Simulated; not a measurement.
We consider 1T (CdI2-type) HfSe2, described by PBE-D3(BJ) (plane waves, PAW).

Input file:

Input:
```yaml
crystal:
  lattice:
    - [1.8831366982, -3.2616884389, 0.0]
    - [1.8831366982, 3.2616884389, 0.0]
    - [0.0, 0.0, 6.1682702018]
  atoms:
    - { symbol: Hf, position: [0.0, 0.0, 0.0] }
    - { symbol: Se, position: [0.3333333333, 0.6666666667, 0.2607329266] }
    - { symbol: Se, position: [0.6666666667, 0.3333333333, 0.7392670734] }
basis:
  ecutwfc: 520
  ecutrho_ratio: 4
  xc_grid: 2
kpoints:
  mp_grid: { grid: [12, 12, 6] }
hamiltonian:
  xc: pbe
  dispersion: d3bj
  pseudopotentials: { kind: paw }
scf:
  occupations: { method: fermi_dirac, width: 0.01 }
output:
  forces: true
  stress: true
  eigenvalues: true
relax:
  f_tol: 0.004
  escape_saddle: false
  max_steps: 80
  cell: { stress_tol: 0.02, fix: [volume] }
```

Output (set-up and result lines):

```
Relaxation: its limit of steps is 80 (relax.max_steps)
Crystal: 3 atoms, lattice volume = 75.774 Å³
Basis set: ecut = 520 eV, 1985 PW (Γ), exchange–correlation on 60×60×96 points (8 copies of the dense FFT grid, shifted against one another)
Bands: 35, of which v1, the nominal top of the filled ones, is band 29 counted from 1 (28 counted from 0)
Symmetry: 12 space group operations
Space group: P-3m1 (ITA 164), of the structure as read, at distance tolerance 4.2e-5 Å
k-points: 100 of 864
Functional: x = pbe(κ = 0.804, μ = 0.2195149727645171), c = pbe(β = 0.06672455060314922)
SCF iter   1: F=—  HF=-26664.585602 eV  |F-HF|=—  |Δ(HF+E_count)|=         —  Δρ=1.40e-3  dr2=1.80e-3
SCF iter   2: F=—  HF=-26664.586287 eV  |F-HF|=—  |Δ(HF+E_count)|=   6.85e-4  Δρ=9.50e-4  dr2=3.63e-4
  ...
SCF 1 converged in 7 iterations: F = -26664.586493 eV  dr2 = 6.82e-8
Crystal: 3 atoms, lattice volume = 75.774 Å³
Basis set: ecut = 520 eV, 2033 PW (Γ), exchange–correlation on 60×60×96 points (8 copies of the dense FFT grid, shifted against one another)
Initial density: handed on by an earlier stage of this run
SCF 2 converged in 8 iterations: F = -26664.506469 eV  dr2 = 8.81e-8
Crystal: 3 atoms, lattice volume = 75.774 Å³
SCF 3 converged in 12 iterations: F = -26664.605759 eV  dr2 = 3.78e-12
Crystal: 3 atoms, lattice volume = 75.774 Å³
SCF 4 converged in 5 iterations: F = -26664.605910 eV  dr2 = 5.31e-8
Crystal: 3 atoms, lattice volume = 75.774 Å³
SCF iter   6: F=—  HF=-26664.605914 eV  |F-HF|=—  |Δ(HF+E_count)|=   5.45e-9  Δρ=8.95e-8  dr2=8.12e-12
SCF iter   7: F=-26664.605914 eV  HF=-26664.605914 eV  |F-HF|=7.28e-12  |Δ(HF+E_count)|=  2.18e-11  Δρ=3.05e-8  dr2=2.07e-12
SCF 5 converged in 7 iterations: F = -26664.605914 eV  dr2 = 2.07e-12
SCF converged after 7 iterations
Free energy (F): -26664.605914 eV
Internal energy: -26664.605914 eV  (E = F + TS)
E sigma→0 (E₀):  -26664.605914 eV
Fermi energy:    10.794765 eV
--- Forces (eV/Å), atoms counted from 1 ---
  atom   1  Hf     0.00000000     0.00000000     0.00000000
  atom   2  Se     0.00000000    -0.00000000     0.00143587
  atom   3  Se     0.00000000     0.00000000    -0.00143587
--- Stress (GPa, compression-positive) ---
       -1.015666       0.000000       0.000000
        0.000000      -1.015666       0.000000
        0.000000       0.000000      -1.014370
  P = ⅓ Tr σ = -1.0152 GPa (-10.152 kbar)
```

The cell is one volume of an energy–volume scan, off the minimum.

It cost around 40 core-seconds (rough) of CPU time.

The program is a first-principles code.
